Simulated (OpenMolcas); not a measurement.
# HF/6-311++G(d,p) (RICD fitting) run of C6H12 (2-methyl-1-pentene)

What is the vertical singlet–triplet gap of C6H12 (2-methyl-1-pentene) at HF/6-311++G** (RICD fitting)? 

The results are computed with OpenMolcas 26.06.

### 1 The molecule

C6H12: 18 atoms, total charge 0, spin state singlet. As SMILES, `C=C(C)CCC`. Geometry: relaxed at GFN2-xTB. This is one conformer, not always the lowest.

Some bond lengths: C1–C2 1.323 Å, C2–C3 1.498 Å, C2–C4 1.505 Å, C4–C5 1.533 Å, C5–C6 1.523 Å, C1–H7 1.077 Å, C1–H8 1.077 Å, C3–H9 1.087 Å, C3–H10 1.090 Å, C3–H11 1.090 Å, C4–H12 1.092 Å, C4–H13 1.092 Å, C5–H14 1.092 Å, C5–H15 1.092 Å, C6–H16 1.088 Å, C6–H17 1.088 Å. Some angles: C1–C2–C3 122.4°, C1–C2–C4 121.8°, C3–C2–C4 115.7°, C2–C4–C5 111.4°, C4–C5–C6 111.6°, C2–C1–H7 122.1°, C2–C1–H8 121.8°, C2–C3–H9 111.2°, C2–C3–H10 110.0°, C2–C3–H11 110.5°.

### 2 The energy at HF/6-311++G(d,p) (RICD fitting)

Input file input.xyz:

```xyz
18

C     -1.954380     0.662920     1.027080
C     -0.980980    -0.201610     0.791120
C     -0.466860    -1.138860     1.840660
C     -0.303210    -0.287630    -0.549340
C      0.962200     0.577150    -0.591850
C      1.659790     0.485010    -1.942860
H     -2.426280     0.743020     1.991940
H     -2.321370     1.327300     0.262790
H     -0.942050    -0.953230     2.800320
H     -0.662710    -2.170630     1.547750
H      0.610880    -1.027180     1.955990
H     -0.985160     0.052540    -1.331120
H     -0.032130    -1.324650    -0.760560
H      1.650630     0.257090     0.193160
H      0.688510     1.614840    -0.388950
H      2.545950     1.115540    -1.959770
H      0.993270     0.808120    -2.739650
H      1.963920    -0.539730    -2.146720
```

Input file job.inp:

```
* C6H12 Hartree-Fock
&gateway
baslib
$CurrDir
coord
input.xyz
basis
6-311ppGss
group
NoSym
ricd
&seward
&scf
prorbitals
0
```

The basis set 6-311++G** is read from a file made from the Basis Set Exchange's data (not shown).

On the command line:

```sh
$ export MOLCAS_MEM=1860
$ pymolcas job.inp > job.log
```

Output:

```text
--- Start Module: gateway ---
[...]
--- Stop Module: gateway /rc=_RC_ALL_IS_WELL_ ---
--- Start Module: seward ---
[...]
      Basis functions          216
--- Stop Module: seward /rc=_RC_ALL_IS_WELL_ ---
[...]
--- Start Module: scf ---
[...]
       Convergence after  11 Iterations
[...]
::    Total SCF energy                               -234.2384909414
[...]
      Total spin, S                                     0.0000000000
[...]
      Total electronic charge=   48.000000
      Total            charge=   -0.000000
[...]
      Dipole Moment (debye):
      Origin of the operator (angstrom)=   -0.1416    0.0127    0.0751
                   X=  5.0551E-01               Y= -2.6989E-01               Z= -1.0242E-01           Total=  5.8213E-01
      Quadrupole Moment (debye*angstrom):
[...]
--- Stop Module: scf /rc=_RC_ALL_IS_WELL_ ---
[...]
```

Run time: 23 s. Hardware: 1 thread of Arm Neoverse V1, shared host; peak memory 0.19 GiB.

### 3 The triplet

input.xyz is that of step 2.

Input file job.input:

```
* C6H12 Hartree-Fock

&gateway
  baslib=$CurrDir
  coord=input.xyz
  basis=6-311ppGss
  group=NoSym
  ricd

&seward

&scf
  uhf
  spin=3
  prorbitals=0
```

The basis set 6-311++G** is read from a file made from the Basis Set Exchange's data (not shown).

On the command line:

```sh
$ export MOLCAS_MEM=1860
$ pymolcas job.input > job.log
```

Output:

```text
--- Start Module: gateway ---
[...]
--- Stop Module: gateway /rc=_RC_ALL_IS_WELL_ ---
--- Start Module: seward ---
[...]
      Basis functions          216
--- Stop Module: seward /rc=_RC_ALL_IS_WELL_ ---
[...]
--- Start Module: scf ---
[...]
       Convergence after  19 Iterations
[...]
::    Total SCF energy                               -234.1087729496
[...]
      Total spin, S                                     1.0072624714
[...]
      Total electronic charge=   48.000000
      Total            charge=   -0.000000
[...]
      Dipole Moment (debye):
      Origin of the operator (angstrom)=   -0.1416    0.0127    0.0751
                   X=  2.9963E-01               Y= -1.2435E-01               Z= -2.0543E-02           Total=  3.2506E-01
      Quadrupole Moment (debye*angstrom):
[...]
--- Stop Module: scf /rc=_RC_ALL_IS_WELL_ ---
[...]
```

Run time: 86 s. Hardware: 1 thread of Arm Neoverse V1, shared host; peak memory 0.2 GiB.

### 4 Summary of results

At HF/6-311++G** (RICD fitting):

| quantity | value |
| --- | --- |
| singlet: total energy | -234.23849 Eh |
| singlet: dipole moment | 0.58 D |
| singlet: HOMO energy | -9.38 eV |
| singlet: LUMO energy | 1.12 eV |
| singlet: HOMO–LUMO gap | 10.50 eV |
| triplet: total energy | -234.10877 Eh |
| triplet: dipole moment | 0.33 D |
| triplet: HOMO energy (highest over α and β) | -5.73 eV |
| triplet: LUMO energy (lowest over α and β) | 1.05 eV |
| triplet: ⟨S²⟩ | 2.022 |
| vertical energy of the triplet above the singlet | 3.530 eV |

At this shape the triplet lies 3.53 eV (341 kJ/mol) above the singlet. Mulliken charges (singlet) run from -0.78 on C1 to +1.31 on C2; in a basis this large or diffuse they mean little.
